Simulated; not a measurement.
The cluster C4H⁺. Total charge 1; singlet. Geometry PBE0-D4/def2-TZVP; atoms count from 1.

```xyz
5

C     1.0002    0.9542   -0.9520
C     0.0941    0.8512    0.2204
C     0.3984   -0.3787   -0.6926
C    -0.4219   -0.4041    0.4037
H    -1.0708   -1.0226    1.0205
```

The restricted singlet is unstable: a solution with broken spin symmetry lies lower. At PBE0-D4/def2-TZVP a triplet of charge 1 lies 0.07 eV below the restricted singlet, each at its own geometry. The structure comes from a short search, and lower isomers may exist.

Estimate the Mulliken populations from the PBE0/def2-TZVP orbitals of the program.


```
atom  charge (e)
  C1        0.15
  C2        0.19
  C3        0.19
  C4        0.17
  H5        0.30
```
Mulliken values depend strongly on the basis.

And the Mayer bond orders between heavy atoms (over 0.3)?

C1–C2 0.90 (1.49 Å); C1–C3 0.90 (1.49 Å); C2–C3 0.99 (1.56 Å); C2–C4 1.28 (1.37 Å); C3–C4 1.28 (1.37 Å).
